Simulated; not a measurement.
Input file for the program: R-RI-MP2/def2-QZVPPD on H2S (SMILES S) with ghost functions, monomers drawn apart or pushed together. Files ending in .json are basis or fitting sets from the Basis Set Exchange.

Input:
```yaml
crystal:
  periodic: [false, false, false]
  atoms:
    - {symbol: S, position_ang: [0.59242906, 0.25363794, -0.78131233]}
    - {symbol: H, position_ang: [-0.37094659, 1.06903175, -0.32430636]}
    - {symbol: H, position_ang: [-0.25053208, -0.78790158, -0.86331370]}
basis:
  gaussian:
    orbitals: def2-QZVPPD.json
    fitting: {mean_field: def2-universal-JKFIT, correlation: def2-QZVPPD-RIFIT.json}
    ghost_atoms:
      - {symbol: As, position_ang: [-0.95936434, -0.77098757, 5.75652860]}
      - {symbol: H, position_ang: [-0.40428490, -2.12310505, 5.32784067]}
      - {symbol: H, position_ang: [-0.98240139, -1.17872062, 7.22867305]}
      - {symbol: H, position_ang: [0.43352312, -0.16857824, 5.87751133]}
magnetization: {spin_polarized: false}
correlation: {method: mp2, electrons: outside_noble_gas}
scf: {lower_state_search: off}
```

It printed:

```
WARN dft: RAYON_NUM_THREADS=1 ignored (pool sized by the plan → 1); use --threads N
Functional definition: HF
these checks for a lower state are left out or cut short: stability, starts, cluster_reference, orbital_swaps, neighbouring_geometries, increment
integrals: 0.30 GiB planned
484 factors; integrals over basis functions are off by at most 2.7e0 eV
mean field: 0.59 GiB planned
mean field evaluation 1: about -10849.1319 eV, gradient 1.1e1 eV
mean field evaluation 2: about -10849.6333 eV, gradient 4.4e0 eV
mean field evaluation 4: about -10849.7097 eV, gradient 3.8e-1 eV
mean field -10849.71056993 eV, -398.7195092469 hartree, gradient 1.9e-6 eV, S^2 0.000000; 0 other end points of the search recorded, 0 dependent functions left out
5 core orbitals not correlated
822 factors; their error is unknown
reference -10849.71056993 eV, -398.7195092469 hartree; 4, 4 occupied and 330, 330 virtual orbitals, 822 factors
second order -5.64641535 eV of doubles, -0.00000000 eV of singles
Total energy: -10855.35698528 eV, -398.9270111838 hartree
Checks for a lower state left out: stability, starts, cluster_reference, orbital_swaps, neighbouring_geometries, increment
```

The run converged.

Cost: about 4 core-seconds (a rough figure).
